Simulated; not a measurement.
Structure relaxation of CoOs

These are results of DFT PBE, scalar-relativistic, plane waves, PAW, not measurements. Cutoff 420 eV, Γ-centred k mesh, Gaussian smearing, collinear spin, first started from parallel moments.

The start puts CoOs on the CuAu (L1_0) structure type (P4/mmm, No. 123), with Co in place of Cu, Os in place of Au, at a guessed volume.

```
Co Os
1.0
     2.70879    0.00000    0.00000
     0.00000    2.70879    0.00000
     0.00000    0.00000    3.55045
Co Os
1 1
Direct
  0.50000 0.50000 0.50000
  0.00000 0.00000 0.00000
```

Cell and atoms relax at zero pressure; the relaxation can't lower the symmetry of the start. After a coarse first stage the cell is made exact in the group found at 0.06 Å.

Energies over the elements count from the elements' standard structures at the same level, with no empirical corrections.

**Question.** Describe the relaxed structure.

**Answer.** It keeps P4/mmm (No. 123). The result has the CuAu (L1_0) structure. Conventional cell: a = 2.614 Å, c = 3.651 Å. Around Co lie 8 Os at 2.60 Å and 4 Co at 2.61 Å; Os has 8 Co at 2.60 Å and 4 Os at 2.61 Å.

```cif
data_structure
_symmetry_space_group_name_H-M 'P4/mmm'
_symmetry_Int_Tables_number 123
_cell_length_a 2.6136
_cell_length_b 2.6136
_cell_length_c 3.6505
_cell_angle_alpha 90.000
_cell_angle_beta 90.000
_cell_angle_gamma 90.000
_cell_volume 24.94
loop_
_atom_site_label
_atom_site_type_symbol
_atom_site_symmetry_multiplicity
_atom_site_Wyckoff_symbol
_atom_site_fract_x
_atom_site_fract_y
_atom_site_fract_z
_atom_site_occupancy
Co1 Co 1 d 0.50000 0.50000 0.50000 1
Os1 Os 1 a 0.00000 0.00000 0.00000 1
```

**Question.** What are its volume, energy, gap and moment?

**Answer.** The volume per atom is 12.47 Å³, the density is 16.59 g/cm³ and the energy over the elements is 0.18 eV/atom. The gap on the 20×20×16 mesh is 0 eV (a metal), the net moment per atom is 0.34 μB and the largest site moment is 0.68 μB.

The final run used a 20×20×16 mesh on its 2-atom cell and 0.10 eV smearing. For metals, differences of a few meV/atom aren't resolved. Spin–orbit coupling is left out. Symmetry constrained the relaxation, so the result can be a saddle point. The steps took about 5 core-minutes in all.